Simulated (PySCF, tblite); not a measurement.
C4H12OP (charge +1).
Bonds: C1–O2, O2–C3, C3–C4, C4–P5, P5–C6. Hydrogens: H7, H8, H9 on C1; H10, H11 on C3; H12, H13 on C4; H14, H15 on P5; H16, H17, H18 on C6.

Jobs on this species (18 atoms, 58 electrons) with PySCF (density fitting). Hardware of each: Arm Neoverse V1, one thread, no GPU, on a shared host. The host was shared with other jobs, so the times are rough.

**Question.** Rank these jobs by wall time, shortest first.
A. PBE0/pcSseg-1, IEF-PCM tetrahydrofuran; shieldings; 169 basis functions
C. CAM-B3LYP/def2-SVPD; 10 singlets by full TDDFT, 4 Tamm–Dancoff triplets, polarisability, dynamic polarisability, ΔSCF ions, density and orbital grids written; 223 basis functions
E. delta-SCF UKS SCAN, pcX-2 on the ionised atom, pcseg-1 elsewhere, spin-free X2C; ΔSCF core ionisation, 7 holes; 190 basis functions

**Answer.** A (19 s), E (82 s), C (2.3 min).

All jobs:

```json
{"level and settings": "PBE0/pcSseg-1, IEF-PCM tetrahydrofuran", "work": "shieldings", "basis functions": "169", "SCF cycles": "12", "wall time": "19 s"}
{"level and settings": "PBE0/pcSseg-1, IEF-PCM benzene", "work": "shieldings, charges and field gradients", "basis functions": "169", "SCF cycles": "12", "wall time": "21 s"}
{"level and settings": "BHandHLYP/aug-pcX-1 (pcseg-1 on H, def2-SVPD on P)", "work": "K-edge TDA, 28 lines", "basis functions": "249", "SCF cycles": "12", "wall time": "23 s"}
{"level and settings": "PBE/pcSseg-1", "work": "shieldings", "basis functions": "169", "SCF cycles": "14", "wall time": "29 s"}
{"level and settings": "delta-SCF UKS SCAN, pcX-2 on the ionised atom, pcseg-1 elsewhere, spin-free X2C", "work": "ΔSCF core ionisation, 7 holes", "basis functions": "190", "SCF cycles": "111", "wall time": "82 s"}
{"level and settings": "PBE0-D3(BJ)/def2-SVP, grid level 1", "work": "geometry optimisation from a GFN2-xTB start shaken at random", "basis functions": "148", "SCF cycles": "78", "wall time": "1.7 min"}
{"level and settings": "CAM-B3LYP/def2-SVPD", "work": "10 singlets by full TDDFT, 4 Tamm–Dancoff triplets, polarisability, dynamic polarisability, ΔSCF ions, density and orbital grids written", "basis functions": "223", "SCF cycles": "12", "wall time": "2.3 min"}
```
